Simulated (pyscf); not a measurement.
A first-order saddle from PySCF, ωB97X-D3(BJ)/def2-SVP:

```xyz
10

N     -1.5931     0.3492     0.0719
N     -2.1172     0.4201     1.3770
H     -0.8512    -0.7891    -0.3251
H     -2.1406     0.9003    -0.5811
H     -2.2181    -0.5195     1.7599
H     -1.4584     0.9152     1.9801
B     -0.0430     0.3194    -0.1664
H      0.0920    -1.0400    -0.4367
H      0.3057     0.8356    -1.2046
H      0.6252     0.4535     0.8377
```
Charge 0, spin multiplicity 1.

Surface: singlet, charge 0. Lowest wavenumbers (cm⁻¹): 1340i, 216, 271, 372, 644.

### Question
Which two sides does it connect, and which bonds change?

### Answer
H₂N–NH₂ + BH₃ <-> H₂B–NH–NH₂ + H₂, a four-centre exchange read from left to right: H–N, B–H broken and B–N, H–H formed. At ωB97M-D3(BJ)/def2-TZVP it lies +0.15 eV from the left side and +1.64 eV from the right (each side as separated species at their lowest minima found). On the reactant side the descent ends in an adduct with a B–N contact, 1.63 eV under the separated species and 1.81 eV under the saddle at ωB97X-D3(BJ)/def2-TZVP. What is counted as formed (B–N) is already present as a longer contact in the reactant adduct; forming that adduct is a step of its own. At the saddle there is also a short B–H contact that neither side keeps. H₂B–NH–NH₂ lies 2.67 eV over its isomer H₂N–BH–NH₂ (electronic energy, ωB97M-D3(BJ)/def2-TZVP). This is the saddle that the search found; another between the same sides may lie lower.
